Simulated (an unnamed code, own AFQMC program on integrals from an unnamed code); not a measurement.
# C₃H₁₀GaN, triplet in def2-SVP, levels against AFQMC with the constraint released

```xyz
15

C     1.1463   -0.4262    1.8442
C     1.3218    0.2450    0.4838
Ga   -0.2917    0.2655   -0.6630
C    -1.7570   -1.0507   -0.6087
N    -0.4320    1.6146   -1.8791
H     2.0838   -0.4439    2.4256
H     0.8096   -1.4711    1.7461
H     0.3957    0.0906    2.4643
H     2.1138   -0.2681   -0.0918
H     1.6772    1.2830    0.6025
H    -2.2357   -1.0549    0.3837
H    -1.3745   -2.0686   -0.7861
H    -2.5302   -0.8377   -1.3617
H     0.2485    2.3556   -1.9958
H    -1.1974    1.7163   -2.5347
```

Basis def2-SVP. Noble-gas cores (and the filled d shells of Ga–Kr and In–Xe) are frozen. The unnamed code and our own AFQMC program on the same integrals; the CISD trial comes from CCSD amplitudes, and released means the phaseless constraint is let go. Error bars are statistical, one sigma. No spin–orbit coupling.

Determinant: UHF, the one that the program's search chose, which needn't be the lowest solution. The geometry is a PBE0/def2-SVP stationary point of this or a neighbouring charge and spin state.

No full CI on the walks' own integrals is used here. The released AFQMC energy serves as the reference, which it does only where one determinant dominates, the energy is flat over the last release times and near the phaseless one (40 meV or 2 meV an electron, half that with transition metals). On small molecules, where full CI could be run and the noise was under 10 meV, such values lay within 10 meV of it in 19 cases of 20, a flattering rate, since the rule was set on those same cases; what remains of the bias isn't in the error bar.

Cautions: no relativity below Rb; no spin-orbit coupling; inner d shell frozen; another spin lies lower (by 5.51 eV); the released value is read at 0.63 1/Eh with a noise of 29 meV, more than in the cases checked, later times being too noisy (meV from the phaseless value at times in 1/Eh: -27 ± 26 at 0.21, -35 ± 29 at 0.42, -30 ± 29 at 0.63, -60 ± 56 at 0.90).

* T1 diagnostic: 0.0097
* weight of the determinant in the CISD state: 0.772
* ⟨S²⟩ of the determinant: 2.032
* size of the correlated space: 30 electrons in 120 orbitals

```
  level  correlation energy (eV)
    MP2                 -17.4889
   CCSD                 -19.4477
CCSD(T)                 -19.9903
```

**Question.** Estimate where phaseless AFQMC with a CISD trial lies against CCSD(T) on the same integrals.

**Answer.** 0.44 ± 0.92 mEh below CCSD(T). The gap is under twice the noise, so this walk alone can't tell the two apart.

Reference: AFQMC with the constraint released, correlation energy -20.032 ± 0.029 eV.

| level | E − E(reference) (mEh) | share of correlation (%) |
| --- | --- | --- |
| CCSD(T) | 1.53 ± 1.05 | 99.79 |
| ph-AFQMC/CISD | 1.09 ± 1.39 | 99.85 |

Released energies are given only where the last usable release times agree within the noise; a slower fall can still hide under it.

Wall time with 15 atoms in the input: CCSD(T)/def2-SVP in the unnamed code, 29 s on one NVIDIA H100 GPU, with one thread of AMD EPYC 7R13 (Zen 3). Time covers all that its run computed. The hosts and some GPUs were shared, so times are rough. The unnamed code was a development build.
